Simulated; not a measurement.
## Nudged elastic band run: BH₆N₂

Input file:

```yaml
crystal:
  periodic: [false, false, false]
  atoms:
    - { symbol: B, position_ang: [0.024234, -0.102332, -0.261761] }
    - { symbol: H, position_ang: [0.043865, -0.505985, 0.878277] }
    - { symbol: "N", position_ang: [1.262573, 0.079836, -0.936535] }
    - { symbol: H, position_ang: [2.150446, -0.117962, -0.487774] }
    - { symbol: H, position_ang: [1.358887, 0.414351, -1.892487] }
    - { symbol: "N", position_ang: [-1.236029, 0.169393, -0.861645] }
    - { symbol: H, position_ang: [-2.107488, 0.031963, -0.361104] }
    - { symbol: H, position_ang: [-1.365233, 0.510039, -1.811499] }
    - { symbol: H, position_ang: [-0.131255, -0.479304, 3.864527] }
magnetization:
  spin_polarized: true
  initial_magnetization: 1
basis:
  gaussian: { orbitals: "6-31G*" }
hamiltonian:
  xc: pbe
neb:
  order_check: false
  images: 7
  f_tol: 0.03
  max_iterations: 60
  final_atoms:
    - { symbol: B, position_ang: [0.00831713, 0.01185373, -0.38590529] }
    - { symbol: H, position_ang: [-0.01007945, -0.50068909, 2.31222453] }
    - { symbol: "N", position_ang: [1.27159069, 0.10117448, -1.00735419] }
    - { symbol: H, position_ang: [2.13571383, -0.04934373, -0.49704158] }
    - { symbol: H, position_ang: [1.42056036, 0.32780738, -1.99462708] }
    - { symbol: "N", position_ang: [-1.26227577, 0.19901638, -0.96948753] }
    - { symbol: H, position_ang: [-2.11980671, 0.11454434, -0.4334873] }
    - { symbol: H, position_ang: [-1.42283272, 0.43721668, -1.95221373] }
    - { symbol: H, position_ang: [-0.02118736, -0.64158118, 3.05789118] }
  initial_path:
    images:
      - { positions_ang: [[0.024234, -0.102332, -0.261761], [0.043865, -0.505985, 0.878277], [1.262573, 0.079836, -0.936535], [2.150446, -0.117962, -0.487774], [1.358887, 0.414351, -1.892487], [-1.236029, 0.169393, -0.861645], [-2.107488, 0.031963, -0.361104], [-1.365233, 0.510039, -1.811499], [-0.131255, -0.479304, 3.864527]] }
      - { positions_ang: [[0.01855046, -0.07870165, -0.19635885], [0.03587236, -0.39497402, 1.01840583], [1.2813818, 0.05750703, -0.89876043], [2.05811593, -0.32040427, -0.63462218], [1.47126353, 0.53767047, -1.67755029], [-1.26352103, 0.14007577, -0.83716678], [-2.08885496, -0.16398796, -0.44341327], [-1.41907287, 0.60679864, -1.69845247], [-0.09373521, -0.38398502, 3.49791745]] }
      - { positions_ang: [[0.01286692, -0.0550713, -0.13095669], [0.02787971, -0.28396304, 1.15853466], [1.30019059, 0.03517807, -0.86098586], [1.96578586, -0.52284654, -0.78147037], [1.58364006, 0.66098993, -1.46261359], [-1.29101307, 0.11075855, -0.81268857], [-2.07022192, -0.35993892, -0.52572254], [-1.47291274, 0.70355828, -1.58540593], [-0.05621543, -0.28866603, 3.13130789]] }
      - { positions_ang: [[0.00718338, -0.03144095, -0.06555454], [0.01988707, -0.17295206, 1.29866349], [1.31899939, 0.0128491, -0.82321129], [1.8734558, -0.72528881, -0.92831855], [1.69601659, 0.7843094, -1.24767688], [-1.3185051, 0.08144132, -0.78821035], [-2.05158888, -0.55588988, -0.60803182], [-1.5267526, 0.80031792, -1.4723594], [-0.01869564, -0.19334705, 2.76469834]] }
      - { positions_ang: [[0.00149984, -0.0078106, -0.00015238], [0.01189442, -0.06194108, 1.43879232], [1.33780819, -0.00947987, -0.78543672], [1.78112573, -0.92773108, -1.07516674], [1.80839313, 0.90762887, -1.03274018], [-1.34599714, 0.0521241, -0.76373213], [-2.03295585, -0.75184083, -0.69034109], [-1.58059247, 0.89707755, -1.35931287], [0.01882415, -0.09802806, 2.39808878]] }
      - { positions_ang: [[0.00320416, -0.00289452, -0.09659061], [0.00640096, -0.17162808, 1.65715037], [1.32125381, 0.01818372, -0.84091609], [1.86977276, -0.70813424, -0.93063545], [1.71143493, 0.7626735, -1.2732119], [-1.32506679, 0.08884717, -0.81517098], [-2.05466856, -0.53524454, -0.62612764], [-1.54115253, 0.78211233, -1.50753808], [0.00882127, -0.23391634, 2.56303938]] }
      - { positions_ang: [[0.00490848, 0.00202157, -0.19302884], [0.00090749, -0.28131508, 1.87550842], [1.30469944, 0.04584731, -0.89639546], [1.95841978, -0.4885374, -0.78610416], [1.61447674, 0.61771813, -1.51368363], [-1.30413645, 0.12557024, -0.86660983], [-2.07638128, -0.31864825, -0.5619142], [-1.5017126, 0.66714711, -1.6557633], [-0.00118161, -0.36980462, 2.72798998]] }
      - { positions_ang: [[0.00661281, 0.00693765, -0.28946706], [-0.00458598, -0.39100209, 2.09386648], [1.28814506, 0.07351089, -0.95187482], [2.04706681, -0.26894057, -0.64157287], [1.51751855, 0.47276276, -1.75415535], [-1.28320611, 0.16229331, -0.91804868], [-2.09809399, -0.10205195, -0.49770075], [-1.46227266, 0.55218189, -1.80398851], [-0.01118448, -0.5056929, 2.89294058]] }
      - { positions_ang: [[0.00831713, 0.01185373, -0.38590529], [-0.01007945, -0.50068909, 2.31222453], [1.27159069, 0.10117448, -1.00735419], [2.13571383, -0.04934373, -0.49704158], [1.42056036, 0.32780738, -1.99462708], [-1.26227577, 0.19901638, -0.96948753], [-2.11980671, 0.11454434, -0.4334873], [-1.42283272, 0.43721668, -1.95221373], [-0.02118736, -0.64158118, 3.05789118]] }
```

Command:

```bash
$ dft run input.yaml --threads 1 --pin off --max-ram 2048MiB --backend cpu --events-out ev --progress --plain --runs-dir out
```

Output, in part (warnings, iteration lines, the closing report on the highest movable image, with atoms numbered from 0):

```
NEB end point (image 0): max|allowed force component| = 9.089e-3 eV/Å (the criterion of neb.relax_end_points is 1.000e-2)
NEB end point (image 8): max|allowed force component| = 2.894e-2 eV/Å (the criterion of neb.relax_end_points is 1.000e-2)
NEB iter   1: max|band force component| = 1.251e1 eV/Å  barrier→ = 2.5181 eV  barrier← = 2.3741 eV  Δτ_max = 0.2000 Å  (271 SCF iters)
NEB iter   2: max|band force component| = 2.544e0 eV/Å  barrier→ = 1.5319 eV  barrier← = 1.3879 eV  Δτ_max = 0.2000 Å  (235 SCF iters)
NEB iter   3: max|band force component| = 8.491e-1 eV/Å  barrier→ = 1.1107 eV  barrier← = 0.9667 eV  Δτ_max = 0.1966 Å  (217 SCF iters)
NEB iter   4: max|band force component| = 6.821e-1 eV/Å  barrier→ = 0.8341 eV  barrier← = 0.6901 eV  Δτ_max = 0.1951 Å  (214 SCF iters)
NEB iter   5: max|band force component| = 6.040e-1 eV/Å  barrier→ = 0.6416 eV  barrier← = 0.4976 eV  Δτ_max = 0.1915 Å  (210 SCF iters)
NEB iter   6: max|band force component| = 4.165e-1 eV/Å  barrier→ = 0.5229 eV  barrier← = 0.3789 eV  CI = image 4  Δτ_max = 0.1942 Å  (216 SCF iters)
NEB iter   7: max|band force component| = 4.720e-1 eV/Å  barrier→ = 0.5298 eV  barrier← = 0.3858 eV  CI = image 4  Δτ_max = 0.0998 Å  (221 SCF iters)
NEB iter   8: max|band force component| = 4.196e-1 eV/Å  barrier→ = 0.4647 eV  barrier← = 0.3207 eV  CI = image 4  Δτ_max = 0.0997 Å  (211 SCF iters)
NEB iter   9: max|band force component| = 4.011e-1 eV/Å  barrier→ = 0.4172 eV  barrier← = 0.2732 eV  CI = image 4  Δτ_max = 0.1975 Å  (210 SCF iters)
NEB iter  10: max|band force component| = 4.100e-1 eV/Å  barrier→ = 0.3626 eV  barrier← = 0.2186 eV  CI = image 4  Δτ_max = 0.1977 Å  (207 SCF iters)
NEB iter  11: max|band force component| = 4.477e-1 eV/Å  barrier→ = 0.2922 eV  barrier← = 0.1483 eV  CI = image 4  Δτ_max = 0.0999 Å  (205 SCF iters)
NEB iter  12: max|band force component| = 3.231e-1 eV/Å  barrier→ = 0.2889 eV  barrier← = 0.1449 eV  CI = image 4  Δτ_max = 0.0999 Å  (206 SCF iters)
NEB iter  13: max|band force component| = 2.642e-1 eV/Å  barrier→ = 0.2820 eV  barrier← = 0.1380 eV  CI = image 4  Δτ_max = 0.1011 Å  (203 SCF iters)
NEB iter  14: max|band force component| = 2.042e-1 eV/Å  barrier→ = 0.2825 eV  barrier← = 0.1385 eV  CI = image 4  Δτ_max = 0.0439 Å  (205 SCF iters)
NEB iter  15: max|band force component| = 1.246e-1 eV/Å  barrier→ = 0.2801 eV  barrier← = 0.1361 eV  CI = image 4  Δτ_max = 0.0644 Å  (206 SCF iters)
NEB iter  16: max|band force component| = 6.297e-2 eV/Å  barrier→ = 0.2787 eV  barrier← = 0.1348 eV  CI = image 4  Δτ_max = 0.0614 Å  (202 SCF iters)
NEB iter  17: max|band force component| = 4.440e-2 eV/Å  barrier→ = 0.2785 eV  barrier← = 0.1345 eV  CI = image 4  Δτ_max = 0.0535 Å  (201 SCF iters)
NEB iter  18: max|band force component| = 2.654e-2 eV/Å  barrier→ = 0.2784 eV  barrier← = 0.1344 eV  CI = image 4  Δτ_max = 0.0000 Å  (383 SCF iters)
Total energy: -3747.90972878 eV, -137.7331421081 hartree
Atom 0 at     0.002490    -0.011352    -0.150941 Å, force     0.001477     0.003108    -0.014959 eV/Å
Atom 1 at    -0.002457    -0.461523     1.406465 Å, force     0.003447    -0.002945     0.008998 eV/Å
Atom 2 at     1.266884     0.085541    -0.768233 Å, force    -0.009373    -0.000276     0.019165 eV/Å
Atom 3 at     2.126586    -0.098847    -0.260624 Å, force     0.000300    -0.001805    -0.002229 eV/Å
Atom 4 at     1.424763     0.356569    -1.740778 Å, force    -0.001298     0.000336    -0.002617 eV/Å
Atom 5 at    -1.263769     0.226466    -0.723832 Å, force     0.000858    -0.001992    -0.013853 eV/Å
Atom 6 at    -2.123687     0.117564    -0.195191 Å, force     0.006801    -0.000684     0.007339 eV/Å
Atom 7 at    -1.422469     0.498618    -1.696091 Å, force    -0.001665     0.001829     0.002859 eV/Å
Atom 8 at    -0.008341    -0.713036     2.259223 Å, force    -0.000547     0.002430    -0.004703 eV/Å
Dipole moment:     0.000245     0.142235    -0.504772 e Å
```

The forces met the threshold. A vibrational analysis at the climbing image gives one clearly imaginary mode, 643i cm⁻¹: a first-order saddle point.

Final band (atoms are numbered from 1 in the order of the input):

| image | path coordinate (Å) | energy (eV) | B1–H2 (Å) | H2–H9 (Å) |
| --- | --- | --- | --- | --- |
| 0 | 0.00 | 0.000 | 1.21 | 2.99 |
| 1 | 0.48 | 0.003 | 1.21 | 2.53 |
| 2 | 0.96 | 0.020 | 1.21 | 2.08 |
| 3 | 1.44 | 0.081 | 1.23 | 1.56 |
| 4 | 1.92 | 0.278 | 1.62 | 0.89 |
| 5 | 2.26 | 0.228 | 1.95 | 0.80 |
| 6 | 2.60 | 0.177 | 2.23 | 0.77 |
| 7 | 2.93 | 0.151 | 2.49 | 0.76 |
| 8 | 3.27 | 0.144 | 2.75 | 0.76 |

Run time: 4.4 min on 1 thread of Arm Neoverse V2, with other jobs on the host, peak memory 0.13 GiB.
